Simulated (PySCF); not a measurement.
**C3H5NO− (SMILES C/N=C\[CH][O-]): UMP2/def2-SVP (max memory mb 1860)**

Aim: the vertical ionisation energy of C3H5NO− at UMP2/def2-SVP (max memory mb 1860), from 2 runs. The job is set up through a Python script.

The results are computed with PySCF 2.14.0.

### Step 1. The system as given

C3H5NO− has 10 atoms, charge -1, and is taken as a doublet. SMILES: `C/N=C\[CH][O-]`. Geometry: relaxed at GFN2-xTB.

Bond lengths: C1–N2 1.434 Å, N2–C3 1.328 Å, C3–C4 1.402 Å, C4–O5 1.263 Å, C1–H6 1.096 Å, C1–H7 1.099 Å, C1–H8 1.101 Å, C3–H9 1.094 Å, C4–H10 1.128 Å. Some angles: C1–N2–C3 117.4°, N2–C3–C4 132.6°, C3–C4–O5 130.8°, N2–C1–H6 113.5°, N2–C1–H7 108.2°, N2–C1–H8 111.6°, N2–C3–H9 112.4°, C4–C3–H9 114.9°, C3–C4–H10 112.2°, O5–C4–H10 117.0°.

### Step 2. A single-point energy at UMP2/def2-SVP (max memory mb 1860)

input.py

```python
from pyscf import gto, mp

mol = gto.M(
    atom='''
C   -1.164380  -0.370190   0.808510
N   -0.144540  -1.159570   0.181040
C    0.801860  -0.512910  -0.489230
C    1.015760   0.846430  -0.756580
O    0.353870   1.867820  -0.417710
H   -1.527710   0.452290   0.181730
H   -2.006270  -1.031940   1.055760
H   -0.806870   0.081500   1.747270
H    1.543260  -1.190830  -0.923110
H    1.935030   1.017390  -1.387680
''',
    spin=1,
    charge=-1,
    max_memory=1860,
    basis='def2-svp',
    verbose=3,
)

mf = mol.UHF()
mf.conv_tol = 1e-10
mf.kernel()
if not mf.converged:
    mf = mf.newton().run(mf.mo_coeff, mf.mo_occ)

pt = mp.MP2(mf, frozen=5).run()
etot = pt.e_tot
print('E(%s) = %.9f' % ('MP2', etot))
```

Launch:

```console
$ OMP_NUM_THREADS=1 python input.py
```

Log:

```text
converged SCF energy = -245.579796863838  <S^2> = 0.85338482  2S+1 = 2.1008425
E(UMP2) = -246.317856990735  E_corr = -0.738060126896476
E(SCS-UMP2) = -246.300909092594  E_corr = -0.721112228755352
E(MP2) = -246.317856991
```

Wall time 5.4 s (1 thread of Arm Neoverse V1, shared host); peak memory 0.26 GiB.

### Step 3. Singlet neutral C3H5NO, same level

calc.py

```python
from pyscf import gto, mp

mol = gto.M(
    atom=[
    ('C', (-1.164380, -0.370190, 0.808510)),
    ('N', (-0.144540, -1.159570, 0.181040)),
    ('C', (0.801860, -0.512910, -0.489230)),
    ('C', (1.015760, 0.846430, -0.756580)),
    ('O', (0.353870, 1.867820, -0.417710)),
    ('H', (-1.527710, 0.452290, 0.181730)),
    ('H', (-2.006270, -1.031940, 1.055760)),
    ('H', (-0.806870, 0.081500, 1.747270)),
    ('H', (1.543260, -1.190830, -0.923110)),
    ('H', (1.935030, 1.017390, -1.387680)),
],
    spin=0,
    basis='def2-svp',
    max_memory=1860,
    verbose=4,
    charge=0,
)

hf = mol.RHF()
hf.conv_tol = 1e-10
hf.kernel()
if not hf.converged:
    hf = hf.newton().run(hf.mo_coeff, hf.mo_occ)

pt = mp.MP2(hf, frozen=5).run()
e_tot = pt.e_tot
print('E = %.10f Eh' % e_tot)
```

Launch:

```console
$ OMP_NUM_THREADS=1 python calc.py
```

Log:

```text
PySCF version 2.14.0

[INPUT] num. atoms = 10
[INPUT] num. electrons = 38
[INPUT] charge = 0
[INPUT] spin (= nelec alpha-beta = 2S) = 0
[INPUT] symmetry False subgroup None
[INPUT] Mole.unit = angstrom
[INPUT] Symbol           X                Y                Z      unit          X                Y                Z       unit  Magmom
[INPUT]  1 C     -1.164380000000  -0.370190000000   0.808510000000 AA   -2.200359304921  -0.699557714053   1.527862468972 Bohr   0.0
[INPUT]  2 N     -0.144540000000  -1.159570000000   0.181040000000 AA   -0.273141014045  -2.191269722262   0.342116017591 Bohr   0.0
[INPUT]  3 C      0.801860000000  -0.512910000000  -0.489230000000 AA    1.515295790244  -0.969259426551  -0.924510711921 Bohr   0.0
[INPUT]  4 C      1.015760000000   0.846430000000  -0.756580000000 AA    1.919508208288   1.599520883616  -1.429728991323 Bohr   0.0
[INPUT]  5 O      0.353870000000   1.867820000000  -0.417710000000 AA    0.668717383700   3.529668249985  -0.789357499492 Bohr   0.0
[INPUT]  6 H     -1.527710000000   0.452290000000   0.181730000000 AA   -2.886953497759   0.854704228880   0.343419928617 Bohr   0.0
[INPUT]  7 H     -2.006270000000  -1.031940000000   1.055760000000 AA   -3.791300831931  -1.950083976984   1.995097253271 Bohr   0.0
[INPUT]  8 H     -0.806870000000   0.081500000000   1.747270000000 AA   -1.524763318128   0.154012679152   3.301861765669 Bohr   0.0
[INPUT]  9 H      1.543260000000  -1.190830000000  -0.923110000000 AA    2.916338738996  -2.250342560916  -1.744425082847 Bohr   0.0
[INPUT] 10 H      1.935030000000   1.017390000000  -1.387680000000 AA    3.656676742817   1.922588461871  -2.622335148536 Bohr   0.0

nuclear repulsion = 160.954848531899
number of shells = 45
number of NR pGTOs = 155
number of NR cGTOs = 95
basis = def2-svp
ecp = {}

******** <class 'pyscf.scf.hf.RHF'> ********
method = RHF
initial guess = minao
damping factor = 0
level_shift factor = 0
DIIS = <class 'pyscf.scf.diis.CDIIS'>
diis_start_cycle = 1
diis_space = 8
diis_damp = 0
SCF conv_tol = 1e-10
SCF conv_tol_grad = None
SCF max_cycles = 50
direct_scf = True
direct_scf_tol = 1e-13
Set gradient conv threshold to 1e-05
Initial guess from minao.
init E= -246.22350688229
  HOMO = -0.248844125722897  LUMO = -0.101728066530029  gap/eV = 4.00323
cycle= 1 E= -245.389829478421  delta_E= 0.834  |g|= 0.814  |ddm|= 3.16
  HOMO = -0.342852652589039  LUMO = -0.0258461609546217  gap/eV = 8.62619
cycle= 2 E= -245.460000311706  delta_E= -0.0702  |g|= 0.723  |ddm|= 1.36
  HOMO = -0.424784316676217  LUMO = 0.00859079670961727  gap/eV = 11.79274
cycle= 3 E= -245.561836117645  delta_E= -0.102  |g|= 0.0791  |ddm|= 0.727
  HOMO = -0.412858779074537  LUMO = 0.0350427019770194  gap/eV = 12.18802
cycle= 4 E= -245.564554511599  delta_E= -0.00272  |g|= 0.0267  |ddm|= 0.138
  HOMO = -0.418412579715702  LUMO = 0.0316527033809817  gap/eV = 12.24690
cycle= 5 E= -245.564896761913  delta_E= -0.000342  |g|= 0.00928  |ddm|= 0.0595
  HOMO = -0.417082090296608  LUMO = 0.0330836915128496  gap/eV = 12.24963
cycle= 6 E= -245.564959797887  delta_E= -6.3e-05  |g|= 0.00468  |ddm|= 0.0284
  HOMO = -0.41700434260528  LUMO = 0.0334524480562637  gap/eV = 12.25755
cycle= 7 E= -245.564969273456  delta_E= -9.48e-06  |g|= 0.00205  |ddm|= 0.00895
  HOMO = -0.416931053287216  LUMO = 0.03357733569504  gap/eV = 12.25896
cycle= 8 E= -245.564971276851  delta_E= -2e-06  |g|= 0.000582  |ddm|= 0.00449
  HOMO = -0.416904555200468  LUMO = 0.0335524759638735  gap/eV = 12.25756
cycle= 9 E= -245.564971535022  delta_E= -2.58e-07  |g|= 0.000185  |ddm|= 0.00148
  HOMO = -0.416880442894164  LUMO = 0.0335521310258815  gap/eV = 12.25689
cycle= 10 E= -245.564971558695  delta_E= -2.37e-08  |g|= 7.96e-05  |ddm|= 0.000389
  HOMO = -0.416883386463138  LUMO = 0.0335416869639396  gap/eV = 12.25669
cycle= 11 E= -245.564971564237  delta_E= -5.54e-09  |g|= 3.52e-05  |ddm|= 0.000193
  HOMO = -0.416880467080173  LUMO = 0.0335427101115795  gap/eV = 12.25664
cycle= 12 E= -245.564971565751  delta_E= -1.51e-09  |g|= 1.41e-05  |ddm|= 0.000126
  HOMO = -0.416881179770307  LUMO = 0.0335425015219584  gap/eV = 12.25665
cycle= 13 E= -245.564971566022  delta_E= -2.71e-10  |g|= 6.4e-06  |ddm|= 5.17e-05
  HOMO = -0.416881043560352  LUMO = 0.0335424699171529  gap/eV = 12.25665
cycle= 14 E= -245.564971566083  delta_E= -6.08e-11  |g|= 3.31e-06  |ddm|= 2.68e-05
  HOMO = -0.41688096728863  LUMO = 0.0335426031345856  gap/eV = 12.25665
Extra cycle  E= -245.564971566093  delta_E= -1.09e-11  |g|= 2.26e-06  |ddm|= 6.78e-06
converged SCF energy = -245.564971566093

******** <class 'pyscf.mp.mp2.RMP2'> ********
nocc = 14, nmo = 90
frozen orbitals 5
E(RMP2) = -246.321252682698  E_corr = -0.756281116604603
E(SCS-RMP2) = -246.307923176416  E_corr = -0.742951610322523
E_corr(same-spin) = -0.189906611080386
E_corr(oppo-spin) = -0.566374505524217
E = -246.3212526827 Eh
```

It took 3 s on 1 thread of Arm Neoverse V1, shared host; peak memory 0.24 GiB.

### Step 4. What came out

Level: UMP2/def2-SVP (max memory mb 1860), 5 core orbitals frozen.

```
                                                                   quantity          value
                                              doublet C3H5NO−: total energy  -246.31786 Eh
doublet C3H5NO−: HOMO energy (Hartree–Fock orbitals) (highest over α and β)       -1.52 eV
 doublet C3H5NO−: LUMO energy (Hartree–Fock orbitals) (lowest over α and β)        9.15 eV
               doublet C3H5NO−: correlation energy (5 core orbitals frozen)     -738.1 mEh
                                                      doublet C3H5NO−: ⟨S²⟩          0.853
                                       singlet neutral C3H5NO: total energy  -246.32125 Eh
               singlet neutral C3H5NO: dipole moment (Hartree–Fock density)         1.43 D
                singlet neutral C3H5NO: HOMO energy (Hartree–Fock orbitals)      -11.34 eV
                singlet neutral C3H5NO: LUMO energy (Hartree–Fock orbitals)        0.91 eV
              singlet neutral C3H5NO: HOMO–LUMO gap (Hartree–Fock orbitals)       12.26 eV
        singlet neutral C3H5NO: correlation energy (5 core orbitals frozen)     -756.3 mEh
                        vertical ionisation energy (to the singlet neutral)      -0.092 eV
```

**Reading.** The species is unbound against losing an electron at this level, by 0.09 eV (−2.1 kcal/mol); missing correlation or diffuse functions can give that sign where the real anion is bound. ⟨S²⟩ (doublet C3H5NO−) is 0.85 where a pure doublet has 0.75: the reference is spin-contaminated. Mulliken charges (doublet C3H5NO−) of the mean-field density run from -0.59 on O5 to +0.18 on C1; they depend strongly on the basis. Mulliken charges (singlet neutral C3H5NO) of the mean-field density run from -0.38 on O5 to +0.30 on C4.
